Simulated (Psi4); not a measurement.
**BH2Cl (SMILES [H]B([H])Cl) at TPSS/cc-pVTZ**

What is the vertical ionisation energy of BH2Cl at TPSS/cc-pVTZ? 

The calculation is run with Psi4 1.11.

## 1. The system as given

BH2Cl has 4 atoms, charge 0, and is taken as a singlet. As SMILES, `[H]B([H])Cl`. The shape is that of a GFN2-xTB optimisation.

Bond lengths: B1–Cl4 1.673 Å, B1–H2 1.172 Å, B1–H3 1.172 Å. Angles: H2–B1–Cl4 119.1°, H3–B1–Cl4 119.0°, H2–B1–H3 121.9°.

## 2. The energy at TPSS/cc-pVTZ

job.json

```json
{
  "schema_name": "qcschema_input",
  "schema_version": 1,
  "molecule": {
    "schema_name": "qcschema_molecule",
    "schema_version": 2,
    "symbols": ["B", "H", "H", "Cl"],
    "geometry": [0.13097692, 0.21622246, -0.00077479, 2.34343047, 0.13364143, 0.02936634, -0.96778544, 2.13839519, -0.03581031, -1.50664084, -2.48827798, 0.00723765],
    "molecular_charge": 0,
    "molecular_multiplicity": 1,
    "fix_symmetry": "c1"
  },
  "driver": "energy",
  "model": {
    "method": "tpss",
    "basis": "cc-pVTZ"
  },
  "keywords": {
    "puream": true,
    "e_convergence": 1e-09,
    "d_convergence": 1e-08,
    "scf_type": "pk",
    "dft_radial_points": 99,
    "dft_spherical_points": 590
  }
}
```

The run is started by

```console
$ psi4 --qcschema job.json -n 1 --memory 1600MB
```

stdout:

```text
[...]
  Running in c1 symmetry.
[...]
  Nuclear repulsion =   38.958045599719050
[...]
  Multiplicity = 1
[...]
  Nalpha       = 12
  Nbeta        = 12
[...]
    Number of basis functions: 92
[...]
   @RKS iter   1:  -486.18455610587756   -1.46455e-01   5.10486e-03 DIIS/ADIIS
[...]
   @RKS iter   9:  -486.32346602829949   -1.01522e-10   9.64611e-09 DIIS
[...]
    Orbital Energies [Eh]
    ---------------------
    Doubly Occupied:
       1A   -101.035807     2A     -9.264811     3A     -7.041490
       4A     -7.039041     5A     -7.034833     6A     -6.636754
       7A     -0.803065     8A     -0.483400     9A     -0.375339
      10A     -0.370604    11A     -0.336039    12A     -0.270356
[...]
  @RKS Final Energy:  -486.32346602829949
   => Energetics <=
    Nuclear Repulsion Energy =             38.9580455997190498
    One-Electron Energy =                -746.6251506033983105
    Two-Electron Energy =                 254.4461109772599912
    DFT Exchange-Correlation Energy =     -33.1024720018802654
    Empirical Dispersion Energy =           0.0000000000000000
    VV10 Nonlocal Energy =                  0.0000000000000000
    Total Energy =                       -486.3234660282994923
[...]
 Multipole Moments:
 ------------------------------------------------------------------------------------
     Multipole            Electronic (a.u.)      Nuclear  (a.u.)        Total (a.u.)
 ------------------------------------------------------------------------------------
 L = 1.  Multiply by 2.5417464519 to convert [e a0] to [Debye]
 Dipole X            :         -1.3017501            1.3494151            0.0476650
 Dipole Y            :         -2.1500612            2.2287107            0.0786495
 Dipole Z            :          0.0060342           -0.0063272           -0.0002930
 Magnitude           :                                                    0.0919662
[...]
```

The result, in JSON:

```text
{
 "driver": "energy",
 "model": {
  "method": "tpss",
  "basis": "cc-pVTZ"
 },
 "success": true,
 "return_result": -486.3234660282995,
 "properties": {
  "calcinfo_nbasis": 92,
  "calcinfo_nmo": 92,
  "calcinfo_nalpha": 12,
  "calcinfo_nbeta": 12,
  "calcinfo_natom": 4,
  "nuclear_repulsion_energy": 38.95804559971905,
  "return_energy": -486.3234660282995,
  "scf_one_electron_energy": -746.6251506033983,
  "scf_two_electron_energy": 254.44611097726,
  "scf_xc_energy": -33.102472001880265,
  "scf_dipole_moment": [0.04766496093750239, 0.07864950247108071, -0.00029299315628287387],
  "scf_total_energy": -486.3234660282995,
  "scf_iterations": 9
 }
}
```

Run time: 32 s. Hardware: 1 thread of Intel Xeon Platinum 8259CL at 2.50GHz (Skylake/Cascade Lake), shared host; peak memory 1 GiB.

## 3. The doublet cation, same level

bclh2.xyz

```xyz
4
BClH2
B      0.069310     0.114420    -0.000410
H      1.240090     0.070720     0.015540
H     -0.512130     1.131590    -0.018950
Cl    -0.797280    -1.316740     0.003830
```

job.py

```python
import psi4

psi4.set_memory('1600 MB')
psi4.set_num_threads(1)
psi4.core.set_output_file('output.dat', False)

with open('bclh2.xyz') as f:
    atoms = ''.join(f.readlines()[2:])
geom = psi4.geometry('1 2\n' + atoms + 'symmetry c1\nno_reorient\nno_com')

psi4.set_options({
    'basis': 'cc-pVTZ',
    'reference': 'uks',
    'puream': True,
    'e_convergence': 1e-09,
    'd_convergence': 1e-08,
    'scf_type': 'pk',
    'dft_radial_points': 99,
    'dft_spherical_points': 590,
    'maxiter': 200,
})

e_tot = psi4.energy('tpss')
print(f'total energy {e_tot:.8f} hartree = {e_tot * 27.211386:.5f} eV')
```

The run is started by

```console
$ python job.py
```

output.dat:

```text
[...]
  Running in c1 symmetry.
[...]
  Nuclear repulsion =   38.958045577157087
[...]
  Multiplicity = 2
[...]
  Nalpha       = 12
  Nbeta        = 11
[...]
    Number of basis functions: 92
[...]
   @UKS iter   1:  -485.73269879016931    3.05403e-01   5.46585e-03 DIIS/ADIIS
[...]
   @UKS iter  12:  -485.91661002644662   -1.53477e-12   6.34694e-09 DIIS
[...]
   @S^2 Observed:                7.543334819E-01
[...]
    Orbital Energies [Eh]
    ---------------------
    Alpha Occupied:
       1A   -101.386308     2A     -9.609122     3A     -7.390454
       4A     -7.382932     5A     -7.379213     6A     -6.944987
       7A     -1.127402     8A     -0.789892     9A     -0.695577
      10A     -0.675385    11A     -0.634207    12A     -0.598093
    Alpha Virtual:
      13A     -0.362442    14A     -0.185670    15A     -0.144308
      16A     -0.110347    17A     -0.100110    18A     -0.068755
      19A     -0.055218    20A     -0.046284    21A      0.010598
      22A      0.029802    23A      0.042598    24A      0.069165
      25A      0.076776    26A      0.135647    27A      0.182377
[...]
  @UKS Final Energy:  -485.91661002644662
   => Energetics <=
    Nuclear Repulsion Energy =             38.9580455771570868
    One-Electron Energy =                -738.9343076792739566
    Two-Electron Energy =                 246.8116520929270905
    DFT Exchange-Correlation Energy =     -32.7520000172568473
    Empirical Dispersion Energy =           0.0000000000000000
    VV10 Nonlocal Energy =                  0.0000000000000000
    Total Energy =                       -485.9166100264466195
[...]
 Multipole Moments:
 ------------------------------------------------------------------------------------
     Multipole            Electronic (a.u.)      Nuclear  (a.u.)        Total (a.u.)
 ------------------------------------------------------------------------------------
 L = 1.  Multiply by 2.5417464519 to convert [e a0] to [Debye]
 Dipole X            :         23.0774734          -23.5823648           -0.5048914
 Dipole Y            :         38.1137809          -38.9475767           -0.8337958
 Dipole Z            :         -0.1103794            0.1127222            0.0023427
 Magnitude           :                                                    0.9747493
[...]
```

On the terminal:

```text
total energy -485.91661003 hartree = -13222.46444 eV
```

Run time: 59 s. Hardware: 1 thread of Intel Xeon Platinum 8259CL at 2.50GHz (Skylake/Cascade Lake), shared host; peak memory 1 GiB.

## 4. Outcome

At TPSS/cc-pVTZ:

```
                                          quantity          value
                       singlet BH2Cl: total energy  -486.32347 Eh
                      singlet BH2Cl: dipole moment         0.23 D
                        singlet BH2Cl: HOMO energy       -7.36 eV
                        singlet BH2Cl: LUMO energy       -2.44 eV
                      singlet BH2Cl: HOMO–LUMO gap        4.92 eV
                      doublet cation: total energy  -485.91661 Eh
doublet cation: HOMO energy (highest over α and β)      -16.27 eV
 doublet cation: LUMO energy (lowest over α and β)      -14.80 eV
                              doublet cation: ⟨S²⟩          0.754
vertical ionisation energy (to the doublet cation)      11.071 eV
```

**Reading.** Removing an electron at fixed nuclei costs 11.07 eV (255 kcal/mol). −ε(HOMO) before ionisation, 7.36 eV, is 3.71 eV below this ionisation energy.
